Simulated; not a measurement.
Compare A (`OC1COC1`) with its isomer B (`CCOC=O`).

Computed with an electronic-structure code on PBE0-D4/def2-TZVP structures; ΔE is electronic, products minus reactants. CCSD(T)/CBS adds triple-zeta CCSD(T) − MP2 to the extrapolated MP2 energy (def2 sets, frozen cores). Functionals use def2-TZVPP. B3LYP here is the variant with VWN-RPA as its local correlation; programs differ in this. One conformer a species, not always the lowest.

**Question.** Which is lower in electronic energy at CCSD(T)/CBS, and by how much? (An estimate is asked.)

**Answer.** The program gave: B, by 146.0 kJ/mol.

**Question.** Give E(B) − E(A) in kJ/mol with CCSD/def2-TZVPP, B3LYP-D4, MP2/def2-TZVPP, B3LYP, ωB97M-V, PBE-D4, PBE0-D4. (Best estimate.)

**Answer.** Computed: CCSD/def2-TZVPP -146.2, B3LYP-D4 -161.7, MP2/def2-TZVPP -151.7, B3LYP -162.6, ωB97M-V -146.4, PBE-D4 -151.8, PBE0-D4 -142.0. None reverses the order clearly.

Largest T1 diagnostic: 0.014.

In def2-TZVPP, CCSD(T) changes the Hartree–Fock value by +14.6 kJ/mol (the triples alone add −3.3 kJ/mol) and MP2 changes it by +12.4 kJ/mol. From PBE to PBE0 (25 % exact exchange), in def2-TZVPP and without D4, E(B) − E(A) moves by +10.0 kJ/mol.

Wall-clock times of runs on species here (11 atoms): PBE-D4/def2-TZVPP single point (2 runs), 1.2 to 1.6 s each; CCSD(T)/def2-TZVPP single point (2 runs), 52 s to 1.7 min each. They ran on 4 threads of Arm Neoverse V2 or Intel Xeon Platinum 8581C. The hosts were shared with other jobs. The program was a development build.
